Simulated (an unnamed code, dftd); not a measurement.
System: O₂, charge 0, triplet. O2 (SMILES O=O, triplet).
B3LYP-D3(BJ)/def2-TZVP minimum from the unnamed code:
```
O
O 1 1.2043
```
Charge 0, spin multiplicity 3.

Property: enthalpy of formation at 298 K (by atomisation, with harmonic B3LYP-D3(BJ) thermal terms and the atoms' measured values of the G2/97 table; no spin-orbit terms), in kJ/mol. Radicals and triplets start from unrestricted determinants; spin-orbit coupling is neglected. Correlated methods leave the cores frozen. Rows without X2C or -DK are non-relativistic. CBS(X,Y): correlation extrapolated as X^-3, Hartree-Fock from the larger set (Q,5: extrapolated as (X+1)exp(-9√X)). A bracket is a step between two methods taken in the basis named. The functionals are non-relativistic, so their misses hold any scalar relativity. '+ core + X2C': CCSD(T) terms for core correlation (cc-pwCVTZ) and scalar relativity (cc-pVTZ-DK). The UHF reference of O2 (O=O, triplet) is spin-contaminated (<S^2> up to 0.05 over the pure value in the sets run).

Compared with CCSD(T)/CBS(cc-pVQZ,cc-pV5Z) + [CCSDT(Q) - CCSD(T)]/cc-pVTZ + [CCSDTQ - CCSDT(Q)]/cc-pVDZ + core + X2C (unnamed code): -0.6 kJ/mol.

Costs are rough ratios of core time, to one figure, on one kind of shared machine, summed over the single points of the molecules; atoms, geometries and frequencies are left out. The first row took roughly 0.5 core seconds; short runs hold start-up time.

| level | program | cost relative to the first row |
|---|---|---|
| PBE0-D3(BJ)/def2-TZVPD | unnamed code + dftd3 | 1 |
| B3LYP-D4/def2-TZVPD | unnamed code + dftd4 | 1 |
| CAM-B3LYP-D4/def2-TZVPD | unnamed code + dftd4 | 1 |
| r2SCANh/def2-TZVPD | unnamed code | 2 |
| CCSD(T)/CBS(cc-pVQZ,cc-pV5Z) + [CCSDT(Q) - CCSD(T)]/cc-pVDZ + core + X2C | unnamed code | 100 |
| CCSDTQ/cc-pVDZ | unnamed code | 500 |
| CCSD(T)/CBS(cc-pVQZ,cc-pV5Z) + [CCSDTQ - CCSD(T)]/cc-pVDZ + core + X2C | unnamed code | 600 |

**Question.** Among the rows that cost no more than r2SCANh/def2-TZVPD, which comes nearest?

**Answer.** r2SCANh/def2-TZVPD.
| level | difference (kJ/mol) |
|---|---|
| PBE0-D3(BJ)/def2-TZVPD | -16.0 |
| B3LYP-D4/def2-TZVPD | -13.9 |
| CAM-B3LYP-D4/def2-TZVPD | -16.4 |
| r2SCANh/def2-TZVPD | -11.7 |
| CCSD(T)/CBS(cc-pVQZ,cc-pV5Z) + [CCSDT(Q) - CCSD(T)]/cc-pVDZ + core + X2C | -2.1 |
| CCSDTQ/cc-pVDZ | 64.8 |
| CCSD(T)/CBS(cc-pVQZ,cc-pV5Z) + [CCSDTQ - CCSD(T)]/cc-pVDZ + core + X2C | -1.6 |
